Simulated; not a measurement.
Members of the series nitrenes, diatomics and small unsaturated species; each row names its spin state. Isolated molecules, 0 K electronic values unless said otherwise. One relaxed conformer stands for each flexible species; it need not be the lowest. Strings in code marks are SMILES.

Quantity: adiabatic spin-state energy, in eV. The DFT solution of `[BH]` and `[CH+]` is unstable or spin-contaminated; the geometry comes from it. HF references are unrestricted for open shells and restricted for singlets. The restricted reference of `[BH]`, `[AlH]`, `[CH+]` and `[SiH+]` is unstable towards unrestricted orbitals.

Level 1: composite: frozen-core CCSD(T) with HF/cc-pVQZ and the correlation energy extrapolated as X^-3 from cc-pVTZ and cc-pVQZ, plus full CI minus CCSD(T) in cc-pVDZ // B3LYP-D3(BJ)/def2-TZVP
Level 2: PBE/cc-pVTZ // B3LYP-D3(BJ)/def2-TZVP
Level 3: r2SCAN0/cc-pVTZ // B3LYP-D3(BJ)/def2-TZVP

| species | level 2 | level 3 |
|---|---|---|
| `[BH]`: multiplicity 3 minus multiplicity 1 | 0.94 | 0.66 |
| `[AlH]`: multiplicity 3 minus multiplicity 1 | 1.69 | 1.50 |
| `[CH+]`: multiplicity 3 minus multiplicity 1 | 0.77 | 0.362 |
| `[SiH+]`: multiplicity 3 minus multiplicity 1 | 1.99 | 1.79 |

Problem. What does level 1 give for each?

Solution. 
- `[BH]`: multiplicity 3 minus multiplicity 1: 1.33
- `[AlH]`: multiplicity 3 minus multiplicity 1: 1.88
- `[CH+]`: multiplicity 3 minus multiplicity 1: 1.22
- `[SiH+]`: multiplicity 3 minus multiplicity 1: 2.27
